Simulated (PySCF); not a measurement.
Identify the unknown among the candidates.

All candidates are C3H5F.

| technique | computed result |
| --- | --- |
| XPS | C1s 290.7, C1s 291.2, C1s 292.7, F1s 693.0 eV [ΔSCF SCAN, pcX-2 on the ionised atom, pcseg-1 elsewhere, spin-free X2C] |
| UV, strongest line | among the 10 lowest singlet transitions: S3 at 7.37 eV (168 nm, f = 0.349) [TDDFT CAM-B3LYP/def2-SVPD] |
| Couplings | largest of the computed one-bond spin–spin couplings (means over like bonds): 19F–13C -335.3, 13C–1H +200.9, 13C–1H +160.7, 13C–1H +134.2 (×3), 13C–13C +98.2, 13C–13C +50.9 Hz [B3LYP/pcJ-1] |
| Rotational structure | rotational constants A, B, C: 43.544, 3.878, 3.642 GHz [PBE0-D3(BJ)/def2-SVP] |
| Valence photoelectron | vertical ionisation energy: 9.73 eV [ΔSCF CAM-B3LYP/def2-SVPD] |
| UV, first state | lowest singlet excitation: 7.12 eV (174 nm, f = 0.008) [TDDFT CAM-B3LYP/def2-SVPD] |
| Dipole | 1.79 D [CAM-B3LYP/def2-SVPD] |
| Polarisability | 39.7 au [CAM-B3LYP/def2-SVPD] |
| Triplet | lowest triplet excitation (Tamm–Dancoff): 4.32 eV [TDA CAM-B3LYP/def2-SVPD] |

The electronic properties come from PySCF, for the isolated species, density fitting. Levels stand in brackets. Isolated species at its PBE0-D3(BJ)/def2-SVP geometry, gas phase.

Problem. Which candidate is it?
A. `C=CCF`
B. `C/C=C/F`
C. `FC1CC1`
D. `C=C(C)F`

Solution. B. It is `C/C=C/F`. Numbering: `[CH3:1]/[CH:2]=[CH:3]/[F:4]`. Its formula, C3H5F, gives 1 degree of unsaturation: 0 rings and 1 π bond in the structure found. The couplings run between: -335.3 Hz, vinyl fluorine [F4] and vinylic C–F carbon [C3]; +200.9 Hz, vinylic C–F carbon [C3] and its hydrogen; +160.7 Hz, alkene CH carbon [C2] and its hydrogen; +134.2 Hz, allylic carbon [C1] and its hydrogen (with 2 like pairs); +98.2 Hz, alkene CH carbon [C2] and vinylic C–F carbon [C3]; +50.9 Hz, allylic carbon [C1] and alkene CH carbon [C2]. The core levels belong to: C1s 290.7 eV, alkene CH carbon [C2]; C1s 291.2 eV, allylic carbon [C1]; C1s 292.7 eV, vinylic C–F carbon [C3]; F1s 693.0 eV, vinyl fluorine [F4]. The first electron is taken from the HOMO, whose largest Löwdin shares are 0.34 on the alkene CH carbon, 0.31 on the vinylic C–F carbon, 0.15 on the vinyl fluorine and 0.09 on the allylic carbon. The optimised geometry has point group Cs and is an asymmetric top.

The others, at the same levels:
- `FC1CC1` fails: its computed core binding energies are C1s 291.0 (×2), C1s 293.1, F1s 692.6 eV, rotational constant A is 17.222 GHz (against 43.544 GHz) and smallest rotational constant is 5.992 GHz (against 3.642 GHz).
- `C=C(C)F` fails: its computed core binding energies are C1s 290.3, C1s 291.4, C1s 293.1, F1s 692.9 eV, lowest singlet excitation is 6.96 eV (178 nm, f = 0.016) (against 7.12 eV) and rotational constant A is 10.204 GHz (against 43.544 GHz).
- `C=CCF` fails: its computed core binding energies are C1s 290.4, C1s 290.9, C1s 293.4, F1s 692.7 eV, rotational constant A is 17.446 GHz (against 43.544 GHz) and smallest rotational constant is 4.612 GHz (against 3.642 GHz).

Each candidate is one conformer, not necessarily the lowest. The conformers computed, where there is a choice (atom-mapped SMILES and torsion angles):
- `[CH2:1]=[CH:2][CH2:3][F:4]`: C1–C2–C3–F4 0°

One-bond C–F couplings are unscaled; at this level they come out some 30 % too large in size.

Time and hardware: 11 timed runs behind this (inputs of 9 atoms) took 9.9 to 15 s of wall time each (median 13 s), on one thread of Arm Neoverse V1 (where recorded). Of these: B3LYP/pcJ-1 indirect spin-spin coupling, 9.9 s; TDDFT CAM-B3LYP/def2-SVPD (2 runs), 11 to 14 s each; PBE0-D3(BJ)/def2-SVP geometry optimisation (4 runs), 12 to 15 s each. The times give a sense of scale, and aren't a controlled comparison. Some hosts were shared with other jobs, which can slow a run.
